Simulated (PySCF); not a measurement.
**F2 (fluorine): levels of theory compared**

Wanted: a comparison of 6 runs (HF/STO-3G, HF/3-21G, B3LYP/6-31G*, SVWN5/cc-pVTZ, SCS-MP2/cc-pVTZ, CCSDT/cc-pVTZ) of F2 (fluorine). The job is set up through a Python script.

The results are computed with PySCF 2.14.0.

1 further run of the same task is left out (set aside as unsound or not needed). Runs told in other sessions of the task aren't counted.

## 1. The molecule

The species is F2 (2 atoms), meant as a singlet with charge 0. As SMILES, `FF`. The shape is that of a PBE0-D4/def2-TZVP optimisation.

Bond lengths: F1–F2 1.376 Å.

## 2. A single-point energy at HF/STO-3G (run 1)

File job.py:

```python
from pyscf import gto

mol = gto.M(
    atom='''
F     -1.103411     0.401378    -0.557469
F      1.103411    -0.401378     0.557469
''',
    spin=0,
    basis='sto-3g',
    unit='bohr',
    verbose=4,
    max_memory=1860,
)

calc0 = mol.RHF()
calc0.conv_tol = 1e-10
calc0.kernel()
if not calc0.converged:
    calc0 = calc0.newton().run(calc0.mo_coeff, calc0.mo_occ)

e_tot = calc0.e_tot
print('E(%s) = %.9f' % ('HF', e_tot))
```

Command:

```bash
$ OMP_NUM_THREADS=1 python job.py
```

What it wrote:

```text
<dir> SyntaxWarning: invalid escape sequence '\W'
  S = {(paw_set(r)[0], bool(re.search(r"spin_orbit\W+true|paw_fr", str((r.get("files") or {}).get("input") or "")) or re.search("(?i)spin.orbit\W+(value\W+)?(true|yes)|value\W+spin-orbit", json.dumps(r.get("inputs"), default=str)))) for r in records}

PySCF version 2.14.0

[INPUT] num. atoms = 2
[INPUT] num. electrons = 18
[INPUT] charge = 0
[INPUT] spin (= nelec alpha-beta = 2S) = 0
[INPUT] symmetry False subgroup None
[INPUT] Mole.unit = bohr
[INPUT] Symbol           X                Y                Z      unit          X                Y                Z       unit  Magmom
[INPUT]  1 F     -0.583899955478   0.212400090565  -0.294999890594 AA   -1.103411000000   0.401378000000  -0.557469000000 Bohr   0.0
[INPUT]  2 F      0.583899955478  -0.212400090565   0.294999890594 AA    1.103411000000  -0.401378000000   0.557469000000 Bohr   0.0

nuclear repulsion = 31.1594533339827
number of shells = 6
number of NR pGTOs = 30
number of NR cGTOs = 10
basis = sto-3g
ecp = {}

******** <class 'pyscf.scf.hf.RHF'> ********
method = RHF
initial guess = minao
damping factor = 0
level_shift factor = 0
DIIS = <class 'pyscf.scf.diis.CDIIS'>
diis_start_cycle = 1
diis_space = 8
diis_damp = 0
SCF conv_tol = 1e-10
SCF conv_tol_grad = None
SCF max_cycles = 50
direct_scf = True
direct_scf_tol = 1e-13
Set gradient conv threshold to 1e-05
Initial guess from minao.
init E= -195.648876706602
  HOMO = -0.453513850515075  LUMO = -0.0850992290983674  gap/eV = 10.02507
cycle= 1 E= -195.969725286695  delta_E= -0.321  |g|= 0.135  |ddm|= 1.85
  HOMO = -0.46962844325159  LUMO = 0.374421753307  gap/eV = 22.96778
cycle= 2 E= -195.97538676228  delta_E= -0.00566  |g|= 0.0272  |ddm|= 0.14
  HOMO = -0.464561171303007  LUMO = 0.381086578075353  gap/eV = 23.01125
cycle= 3 E= -195.9756519468  delta_E= -0.000265  |g|= 0.00186  |ddm|= 0.0357
  HOMO = -0.464160895721277  LUMO = 0.381318085312611  gap/eV = 23.00665
cycle= 4 E= -195.975652976758  delta_E= -1.03e-06  |g|= 1.64e-06  |ddm|= 0.00236
  HOMO = -0.464162032686011  LUMO = 0.381322430486842  gap/eV = 23.00680
cycle= 5 E= -195.975652976759  delta_E= -1.05e-12  |g|= 2.07e-09  |ddm|= 2.3e-06
  HOMO = -0.464162031119034  LUMO = 0.381322424807627  gap/eV = 23.00680
Extra cycle  E= -195.97565297676  delta_E= -8.53e-14  |g|= 4.38e-10  |ddm|= 2.27e-09
converged SCF energy = -195.97565297676
E(HF) = -195.975652977
```

Wall time 0.74 s (1 thread of Arm Neoverse V1, shared host); peak memory 0.12 GiB.

## 3. The energy at HF/3-21G (run 2)

File geometry.xyz:

```xyz
2

F     -0.583900     0.212400    -0.295000
F      0.583900    -0.212400     0.295000
```

File run.py:

```python
from pyscf import gto, scf

molecule = gto.M(
    atom='geometry.xyz',
    spin=0,
    verbose=4,
    basis='3-21g',
    max_memory=1860,
)

calc0 = scf.RHF(molecule)
calc0.conv_tol = 1e-10
calc0.kernel()
if not calc0.converged:
    calc0 = calc0.newton().run(calc0.mo_coeff, calc0.mo_occ)

etot = calc0.e_tot
print('Final energy', etot)
```

Command:

```bash
$ OMP_NUM_THREADS=1 python run.py
```

What it wrote:

```text
<dir> SyntaxWarning: invalid escape sequence '\W'
  S = {(paw_set(r)[0], bool(re.search(r"spin_orbit\W+true|paw_fr", str((r.get("files") or {}).get("input") or "")) or re.search("(?i)spin.orbit\W+(value\W+)?(true|yes)|value\W+spin-orbit", json.dumps(r.get("inputs"), default=str)))) for r in records}

PySCF version 2.14.0

[INPUT] num. atoms = 2
[INPUT] num. electrons = 18
[INPUT] charge = 0
[INPUT] spin (= nelec alpha-beta = 2S) = 0
[INPUT] symmetry False subgroup None
[INPUT] Mole.unit = angstrom
[INPUT] Symbol           X                Y                Z      unit          X                Y                Z       unit  Magmom
[INPUT]  1 F     -0.583900000000   0.212400000000  -0.295000000000 AA   -1.103411084134   0.401377828858  -0.557469206747 Bohr   0.0
[INPUT]  2 F      0.583900000000  -0.212400000000   0.295000000000 AA    1.103411084134  -0.401377828858   0.557469206747 Bohr   0.0

nuclear repulsion = 31.1594507629376
number of shells = 10
number of NR pGTOs = 30
number of NR cGTOs = 18
basis = 3-21g
ecp = {}

******** <class 'pyscf.scf.hf.RHF'> ********
method = RHF
initial guess = minao
damping factor = 0
level_shift factor = 0
DIIS = <class 'pyscf.scf.diis.CDIIS'>
diis_start_cycle = 1
diis_space = 8
diis_damp = 0
SCF conv_tol = 1e-10
SCF conv_tol_grad = None
SCF max_cycles = 50
direct_scf = True
direct_scf_tol = 1e-13
Set gradient conv threshold to 1e-05
Initial guess from minao.
init E= -197.372289023233
  HOMO = -0.499258977624146  LUMO = -0.16457638519741  gap/eV = 9.10718
cycle= 1 E= -197.628252907711  delta_E= -0.256  |g|= 0.262  |ddm|=  1.4
  HOMO = -0.654365139103499  LUMO = 0.126548298394911  gap/eV = 21.24974
cycle= 2 E= -197.642613820687  delta_E= -0.0144  |g|= 0.0672  |ddm|= 0.186
  HOMO = -0.63051958154977  LUMO = 0.162389198022188  gap/eV = 21.57615
cycle= 3 E= -197.643372910832  delta_E= -0.000759  |g|= 0.0171  |ddm|= 0.0407
  HOMO = -0.635122658252638  LUMO = 0.158607577973777  gap/eV = 21.59850
cycle= 4 E= -197.643427154986  delta_E= -5.42e-05  |g|= 0.00228  |ddm|= 0.0101
  HOMO = -0.634724729331799  LUMO = 0.159066465300474  gap/eV = 21.60016
cycle= 5 E= -197.643428107461  delta_E= -9.52e-07  |g|= 0.000148  |ddm|= 0.00142
  HOMO = -0.63473037710133  LUMO = 0.159051156533806  gap/eV = 21.59990
cycle= 6 E= -197.643428112164  delta_E= -4.7e-09  |g|= 9.73e-06  |ddm|= 9.43e-05
  HOMO = -0.63472875999078  LUMO = 0.159049941777834  gap/eV = 21.59982
cycle= 7 E= -197.643428112189  delta_E= -2.54e-11  |g|= 3.42e-07  |ddm|= 9.66e-06
  HOMO = -0.634728779712766  LUMO = 0.159050100120915  gap/eV = 21.59982
Extra cycle  E= -197.643428112189  delta_E= -3.41e-13  |g|= 7.36e-08  |ddm|= 2.22e-07
converged SCF energy = -197.643428112189
Final energy -197.6434281121892
```

It took 0.6 s on 1 thread of Arm Neoverse V1, shared host; peak memory 0.099 GiB.

Runs 3 to 5 aren't shown in full; the table further down has their settings and results.

## 4. The energy at CCSDT/cc-pVTZ (run 6)

File run.py:

```python
# FF
from pyscf import gto, scf, cc

mol = gto.M(
    atom='''
F     -1.103411     0.401378    -0.557469
F      1.103411    -0.401378     0.557469
''',
    max_memory=1860,
    charge=0,
    basis='cc-pvtz',
    unit='bohr',
    verbose=3,
)

hf = scf.RHF(mol)
hf.conv_tol = 1e-10
hf.kernel()
if not hf.converged:
    hf = hf.newton().run(hf.mo_coeff, hf.mo_occ)

mycc = cc.CCSDT(hf, frozen=2)
mycc.kernel()
energy = mycc.e_tot
print(f'total energy: {energy:.8f} hartree')
```

Command:

```bash
$ OMP_NUM_THREADS=1 python run.py
```

What it wrote:

```text
<dir> SyntaxWarning: invalid escape sequence '\W'
  S = {(paw_set(r)[0], bool(re.search(r"spin_orbit\W+true|paw_fr", str((r.get("files") or {}).get("input") or "")) or re.search("(?i)spin.orbit\W+(value\W+)?(true|yes)|value\W+spin-orbit", json.dumps(r.get("inputs"), default=str)))) for r in records}
converged SCF energy = -198.756013310887
_make_eris_incore_RCCSDT

WARN: A large `blksize` is being used, which may cause large memory consumption
      for storing contraction intermediates. If memory is sufficient, consider using
      `pyscf.cc.rccsdt_highm.RCCSDT` instead.

RCCSDT converged
E(RCCSDT) = -199.2951471004456   E_corr = -0.5391337895587396
E_corr(same-spin) = -0.117966039032917
E_corr(oppo-spin) = -0.421167750525823
total energy: -199.29514710 hartree
```

It took 8.6 min on 1 thread of Arm Neoverse V1, shared host; peak memory 2.1 GiB.

## 5. All runs side by side

| run | level | integration grid | frozen core orbitals | energy (Eh) | dipole moment (D) of the reference | HOMO energy (eV) | LUMO energy (eV) | wall time |
| --- | --- | --- | --- | --- | --- | --- | --- | --- |
| 1 | HF/STO-3G | – | – | -195.975653 | 0.00 | -12.63 | 10.38 | 0.74 s |
| 2 | HF/3-21G | – | – | -197.643428 | 0.00 | -17.27 | 4.33 | 0.6 s |
| 3 | B3LYP/6-31G* (spherical functions) | 5 | – | -199.494761 | 0.00 | -10.55 | -2.94 | 1.7 s |
| 4 | SVWN5/cc-pVTZ | 5 | – | -198.327556 | 0.00 | -9.24 | -5.28 | 2 s |
| 5 | SCS-MP2/cc-pVTZ | – | 2 | -199.264357 | 0.00 | -17.88 | 3.37 | 1 s |
| 6 | CCSDT/cc-pVTZ | – | 2 | -199.295147 | 0.00 | -17.88 | 3.37 | 8.6 min |

## 6. Summary of results

| quantity | value |
| --- | --- |
| run 6: total energy | -199.29515 Eh |
| run 6: dipole moment (Hartree–Fock density) | 0.00 D |
| run 6: HOMO energy (Hartree–Fock orbitals) | -17.88 eV |
| run 6: LUMO energy (Hartree–Fock orbitals) | 3.37 eV |
| run 6: HOMO–LUMO gap (Hartree–Fock orbitals) | 21.25 eV |
| run 6: correlation energy (2 core orbitals frozen) | -539.1 mEh |
| run 6: T1 diagnostic | 0.010 |

Over runs 1, 2, 3, 4 the HOMO–LUMO gap runs from 3.96 eV (SVWN5/cc-pVTZ) to 23.01 eV (HF/STO-3G). The two ends differ in method and basis. Totals of different functionals can't be ranked against each other. In run 1 the basis is minimal, so the values are rough. All runs together took 8.7 min, the longest 8.6 min.
